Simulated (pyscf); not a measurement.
cyclic H₄O₂Si₂ (SMILES O1[SiH2]O[SiH2]1) + NH₃ → H₂N–SiH₂–O–SiH₂–OH, a concerted two-bond exchange (singlet surface; O–Si, H–N broken, N–Si, H–O formed). Single points on ωB97X-D3(BJ)/def2-SVP structures (PySCF, gas phase). Energies in kJ/mol from the separated reactants.

Small-basis levels: PySCF, no dispersion term, spherical d functions. AM1 to PM7: differences of heats of formation from MOPAC. Cost: rough CPU time at the saddle relative to B3LYP/6-31G*, from one job on a shared machine.

| level | barrier | reaction energy | cost |
|---|---|---|---|
| HF/STO-3G | 175.3 | -120.4 | 0.04 |
| SVWN5/6-31G* | -48.2 | -118.8 | 1 |
| BP86/6-31G* | 8.7 | -80.2 | 2 |
| B3LYP/STO-3G | 33.1 | -108.1 | 0.5 |
| B3LYP/6-311+G** | 36.8 | -100.8 | 2 |
| B3LYP/def2-SVP | 17.2 | -108.6 | 1 |
| PM7 | 54.8 | -87.6 | – |
| ωB97M-D3(BJ)/def2-TZVP | 31.8 | -92.9 | – |

Against the last row the barrier runs from -80.0 (SVWN5/6-31G*) to +143.5 kJ/mol (HF/STO-3G). At SVWN5/6-31G* this geometry lies under one side, so the entry may be no barrier of that level: it is a single point on another level's saddle. ωB97M-D3(BJ)/def2-TZVP has limits of its own. On the reactant side the descent ends in an adduct with an N–Si contact, 54.8 kJ/mol under the separated species and 86.5 kJ/mol under the saddle at ωB97X-D3(BJ)/def2-TZVP. What is counted as formed (N–Si) is already present as a longer contact in the reactant adduct; forming that adduct is a step of its own. The four-membered ring of cyclic H₄O₂Si₂ is closed by Si–O bonds; its two Si atoms come close across the ring without a bond of their own. This is the saddle that the search found; another between the same sides may lie lower.
